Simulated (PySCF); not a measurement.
Gas-phase reaction: 3 CH₃CF₃ + 3 C = 3 C₂HF₃ + C₃H₆ (cyclic)

Method: PySCF energies (xtb for GFN2) plus ideal-gas RRHO corrections (1 bar). † marks an energy on the PBE0/def2-TZVP geometry and frequencies; other levels use their own. Open shells (unrestricted): C (multiplicity 3); the rest are closed-shell singlets. GFN2 has no spin-polarisation term. Spin-orbit splitting is ignored; it lowers the true energy and changes the entropy of C.

```tsv
level	ΔH°(298 K), kJ
BLYP/def2-TZVP†	(withheld)
GFN2-xTB	-2154
HF/def2-TZVP†	(withheld)
PBE/def2-SVP	-1527
PBE/def2-TZVP†	(withheld)
PBE0/def2-SVP†	-1412
LDA/def2-TZVP†	-1716
ωB97X-V/def2-TZVP†	(withheld)
```

Question: Fill in the missing entries.

Answer: 
- BLYP/def2-TZVP†, ΔH°(298 K), kJ: -1416
- HF/def2-TZVP†, ΔH°(298 K), kJ: -744
- PBE/def2-TZVP†, ΔH°(298 K), kJ: -1512
- ωB97X-V/def2-TZVP†, ΔH°(298 K), kJ: -1332
